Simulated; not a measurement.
**One shape, several levels: singlet [N2H3]+**

Wanted: a comparison of 6 runs (B3LYP/STO-3G, BLYP/STO-3G, CAM-B3LYP/STO-3G, r2SCAN0/STO-3G, CCSD(T)/STO-3G, FCI/STO-3G) of singlet [N2H3]+. 

The results are computed with an electronic-structure code.

30 further runs of the same task are left out: 30 set aside as unsound or not needed.

## (1) The system as given

The species is [N2H3]+ (5 atoms), meant as a singlet with charge +1. As SMILES of the parent species, `[NH]N`. The shape is that of a PBE0-D4/def2-TZVP optimisation. This is one conformer, not always the lowest. That shape belongs to the parent species and isn't relaxed for this state.

Bond lengths: N1–N2 1.338 Å, N1–H3 1.021 Å, N2–H4 1.008 Å, N2–H5 1.012 Å. Angles: N1–N2–H4 113.9°, N1–N2–H5 120.9°, N2–N1–H3 106.1°, H4–N2–H5 114.6°.

## (2) A single-point energy at B3LYP/STO-3G (run 1)

Input file input.yaml:

```yaml
crystal:
  periodic: [false, false, false]
  atoms:
    - {symbol: N, position_ang: [-0.187600, -0.818050, 0.454040]}
    - {symbol: "N", position_ang: [-0.128660, 0.235610, -0.368450]}
    - {symbol: H, position_ang: [0.759840, -0.951450, 0.811270]}
    - {symbol: H, position_ang: [-1.030950, 0.592300, -0.640030]}
    - {symbol: H, position_ang: [0.587360, 0.941580, -0.256830]}
basis:
  gaussian: {orbitals: STO-3G}
total_charge: 1
hamiltonian: {xc: {name: B3LYP}}
accuracy: high
```

The run is started by

```console
dft run input.yaml --threads 1 --pin off --max-ram 3480MiB --events-out events.jsonl --progress --plain --runs-dir runs
```

What it wrote:

```text
Warning: RAYON_NUM_THREADS=1 ignored (pool sized by the plan → 1); use --threads N
Functional definition: B3LYP
  name "B3LYP"
  parameter a0 = 0.2
  parameter ax = 0.72
  parameter ac = 0.81
  exchange = (1 - a0 - ax)*slater_x + ax*b88_x + a0*exact_x
  correlation = (1 - ac)*vwn_rpa_c + ac*lyp_c
209 factors; integrals over basis functions are off by at most 1.2e-8 eV
mean field evaluation 1: about -2979.1455 eV, gradient 1.1e1 eV
mean field evaluation 2: about -2979.2239 eV, gradient 1.2e1 eV
mean field evaluation 4: about -2979.6332 eV, gradient 3.1e-1 eV
mean field evaluation 8: about -2979.6039 eV, gradient 5.4e-3 eV
mean field evaluation 16: about -2979.6039 eV, gradient 1.6e-8 eV
mean field -2979.60392834 eV, -109.4984247185 hartree, gradient 1.5e-8 eV, S^2 0.000000; 0 other end points of the search recorded, 0 dependent functions left out
reference -2979.60395181 eV, -109.4984255810 hartree; 8, 8 occupied and 5, 5 virtual orbitals, 209 factors
Total energy: -2979.60395181 eV, -109.4984255810 hartree
```

It took 0.7 s on 1 thread of Arm Neoverse V1, shared host.

## (3) A single-point energy at BLYP/STO-3G (run 2)

Input file molecule.yaml:

```yaml
crystal:
  periodic: [false, false, false]
  atoms:
    - {symbol: N, position_ang: [-0.187600, -0.818050, 0.454040]}
    - {symbol: "N", position_ang: [-0.128660, 0.235610, -0.368450]}
    - {symbol: H, position_ang: [0.759840, -0.951450, 0.811270]}
    - {symbol: H, position_ang: [-1.030950, 0.592300, -0.640030]}
    - {symbol: H, position_ang: [0.587360, 0.941580, -0.256830]}
basis:
  gaussian:
    orbitals: STO-3G
total_charge: 1
magnetization:
  spin_polarized: false
  initial_magnetization: 0
hamiltonian:
  xc: {name: BLYP}
accuracy: high
```

The run is started by

```console
dft run molecule.yaml --threads 1 --pin off --max-ram 3480MiB --events-out events.jsonl --progress --plain --runs-dir runs
```

What it wrote:

```text
Warning: RAYON_NUM_THREADS=1 ignored (pool sized by the plan → 1); use --threads N
Functional definition: BLYP
  name "BLYP"
  parameter beta = 0.0042
  parameter a = 0.04918
  parameter b = 0.132
  parameter c = 0.2533
  parameter d = 0.349
  exchange = b88_x(beta = beta)
  correlation = lyp_c(a = a, b = b, c = c, d = d)
209 factors; integrals over basis functions are off by at most 1.2e-8 eV
mean field evaluation 1: about -2977.9373 eV, gradient 1.3e1 eV
mean field evaluation 2: about -2977.9592 eV, gradient 1.4e1 eV
mean field evaluation 4: about -2978.5803 eV, gradient 2.6e-1 eV
mean field evaluation 8: about -2978.5267 eV, gradient 4.1e-2 eV
mean field evaluation 16: about -2978.5267 eV, gradient 1.2e-7 eV
mean field -2978.52673446 eV, -109.4588385734 hartree, gradient 4.7e-9 eV, S^2 0.000000; 0 other end points of the search recorded, 0 dependent functions left out
reference -2978.52676658 eV, -109.4588397538 hartree; 8, 8 occupied and 5, 5 virtual orbitals, 209 factors
Total energy: -2978.52676658 eV, -109.4588397538 hartree
```

It took 0.66 s on 1 thread of Arm Neoverse V1, shared host.

Runs 3 to 5 aren't shown in full; the table further down has their settings and results.

## (4) A single-point energy at FCI/STO-3G (run 6)

input.yaml: that of step 2 with these lines changed.

```diff
@@ -9,5 +9,8 @@
 basis:
-  gaussian: {orbitals: STO-3G}
+  gaussian:
+    orbitals: STO-3G
+correlation:
+  method: fci
+  frozen_orbitals: {H: 0, "N": 1}
+accuracy: high
 total_charge: 1
-hamiltonian: {xc: {name: B3LYP}}
-accuracy: high
```

The run is started by

```console
dft run input.yaml --threads 1 --pin off --max-ram 3480MiB --events-out events.jsonl --progress --plain --runs-dir runs
```

What it wrote:

```text
Warning: RAYON_NUM_THREADS=1 ignored (pool sized by the plan → 1); use --threads N
Functional definition: HF
  name "HF"
  exchange = exact_x
  correlation = 0
209 factors; integrals over basis functions are off by at most 1.2e-8 eV
mean field evaluation 1: about -2962.7491 eV, gradient 1.0e1 eV
mean field evaluation 2: about -2962.8173 eV, gradient 1.0e1 eV
mean field evaluation 4: about -2963.2494 eV, gradient 1.5e0 eV
mean field evaluation 8: about -2963.2767 eV, gradient 1.0e-2 eV
mean field -2963.27667446 eV, -108.8984092054 hartree, gradient 6.0e-8 eV, S^2 0.000000; 0 other end points of the search recorded, 0 dependent functions left out; unrestricted orbitals would lower it
mean field evaluation 16: about -2963.6724 eV, gradient 2.4e-1 eV
2 core orbitals not correlated: weight in the atoms' cores, before any rotation towards them, 1.000 or more for the frozen orbitals, at most 0.000 for the correlated occupied ones
reference -2963.27667446 eV, -108.8984092054 hartree; 6, 6 occupied and 5, 5 virtual orbitals, 209 factors
state -2967.94875979 eV, -109.0701051742 hartree
Total energy: -2967.94875979 eV, -109.0701051742 hartree
```

Run time: 1 s. Hardware: 1 thread of Arm Neoverse V1, shared host.

## (5) Overview of the runs

```csv
run,level,frozen core orbitals,energy (Eh),wall time
1,B3LYP/STO-3G,–,-109.498426,0.7 s
2,BLYP/STO-3G,–,-109.458840,0.66 s
3,CAM-B3LYP/STO-3G,–,-109.440865,0.81 s
4,r2SCAN0/STO-3G,–,-109.444604,1.7 s
5,CCSD(T)/STO-3G,2,-109.069064,0.1 s
6,FCI/STO-3G,2,-109.070105,1 s
```

## (6) What came out

```
                                          quantity          value
                               run 6: total energy  -109.07011 Eh
run 6: correlation energy (2 core orbitals frozen)     -171.7 mEh
```

What this shows: Against full CI in this basis: CCSD(T) +1.0 mEh. Totals of different functionals can't be ranked against each other. In run 5 the T1 diagnostic is large, so a single reference may not serve. In run 5 the log says that unrestricted orbitals would lower the reference, so the values rest on an unstable closed-shell determinant (other closed-shell runs at this shape may share the fault). In runs 1, 2, 3, 4, 5, 6 the basis is minimal, so the values are rough. All runs together took 5 s, the longest 1.7 s.
